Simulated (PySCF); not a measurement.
Level of theory: PBE-D3(BJ)/def2-TZVP // B3LYP-D3(BJ)/def2-TZVP (PySCF). Gas-phase values, no solvent. 

Reference species (SMILES): `C1C=CC1` (neutral, multiplicity 1).

```
Quantity          Value
-------------  --------
dipole moment    0.19 D
HOMO–LUMO gap   5.48 eV
HOMO           -6.05 eV
LUMO           -0.57 eV
```

Changed species: `C1CC1=C`.

**Question.** Give the shifts of the dipole moment, HOMO–LUMO gap, HOMO and LUMO.

**Answer.** the dipole moment rises by 0.27 D, to 0.46 D; the HOMO–LUMO gap decreases by 0.06 eV, to 5.42 eV; the HOMO drops by 0.24 eV, to -6.29 eV; the LUMO falls by 0.30 eV, to -0.87 eV.
